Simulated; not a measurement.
`CO/C=C/N` + H–F → `CO/C=C/F` + NH₃  (substitution at a C–N bond)

Computed with an electronic-structure code on PBE0-D4/def2-TZVP structures; ΔE is electronic, products minus reactants. CCSD(T)/CBS is the MP2 limit (def2-TZVPP, def2-QZVPP) plus CCSD(T) − MP2 in def2-TZVPP, frozen cores. This one scheme is used for every species. Double bonds are as drawn, so ΔE can hold a change between cis and trans. Functionals use def2-TZVPP. One conformer a species, not always the lowest.

```json
{"level": "ωB97X-V", "ΔE (eV)": "0.20"}
{"level": "HF/def2-QZVPP", "ΔE (eV)": "0.13"}
```

(1) What does CCSD(T)/CBS give? (Estimate.)

Largest T1 diagnostic among the species: 0.012.

## Answers

(1) The calculation gave: +0.31 eV. The listed levels differ from it by -0.11, -0.18 eV.

From PBE to PBE0 (25 % exact exchange), in def2-TZVPP and without D4, ΔE moves by +0.03 eV. The D4 term adds +0.05 eV with B3LYP and +0.03 eV with PBE0; it sums over pairs of atoms, weighted by their polarisabilities, and B3LYP, whose exchange is more repulsive, gets the larger term. In def2-TZVPP, CCSD(T) changes the Hartree–Fock value by +0.14 eV (the triples alone add +0.01 eV) and MP2 changes it by +0.24 eV.

B3LYP here is the variant with VWN-RPA as its local correlation; programs differ in this.

CCSD(T)/CBS has its own doubt, a few kJ/mol and more with outer-core shells, so smaller differences from it don't rank the levels.

Wall times of runs on species here (2 to 12 atoms): PBE0-D4/def2-TZVPP single point (4 runs), 0.15 to 2.5 s each; CCSD(T)/def2-TZVPP single point (4 runs), 0.25 s to 2.8 min each. They ran on 2 to 4 threads of various AMD EPYC and Arm Neoverse processors (where recorded). Some hosts were shared with other jobs. The program was a development build.
